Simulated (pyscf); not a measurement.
One addition across a multiple bond or ene-type step on the singlet surface with elements of a group swapped. ωB97M-D3(BJ)/def2-TZVP, kcal/mol, electronic energies from the separated reactants. The reaction energies are for trigonal-bipyramidal products with OH in an axial site; in the Ta rows the descent from the saddle ends with OH equatorial, which lies slightly lower at ωB97X-D3(BJ)/def2-TZVP. Structures and frequencies: ωB97X-D3(BJ)/def2-SVP in PySCF.

| step | barrier | reaction energy | imaginary mode (i cm⁻¹) |
|---|---|---|---|
| O=Nb(Cl)(Cl)–Cl + HCl → HO–Nb(Cl)(Cl)(Cl)–Cl | ? | ? | 1332 |
| O=Ta(F)(F)–F + HF → HO–Ta(F)(F)(F)–F | -4.1 | -35.1 | 1099 |
| O=Ta(Cl)(Cl)–Cl + HCl → HO–Ta(Cl)(Cl)(Cl)–Cl | 7.7 | -15.3 | 1107 |

Question: What belongs in the gaps?

Answer: 
- O=Nb(Cl)(Cl)–Cl + HCl → HO–Nb(Cl)(Cl)(Cl)–Cl, barrier: 13.7
- O=Nb(Cl)(Cl)–Cl + HCl → HO–Nb(Cl)(Cl)(Cl)–Cl, reaction energy: -3.6

Row 2: On the reactant side the descent ends in an adduct with a F–Ta contact, 10.9 kcal/mol under the separated species and 5.5 kcal/mol under the saddle at ωB97X-D3(BJ)/def2-TZVP. Row 3: On the reactant side the descent ends in an adduct with a Cl–Ta contact, 5.2 kcal/mol under the separated species and 8.1 kcal/mol under the saddle at ωB97X-D3(BJ)/def2-TZVP. Each row is the saddle that its search found. Elements past Kr carry the def2 core potentials, without spin-orbit coupling.
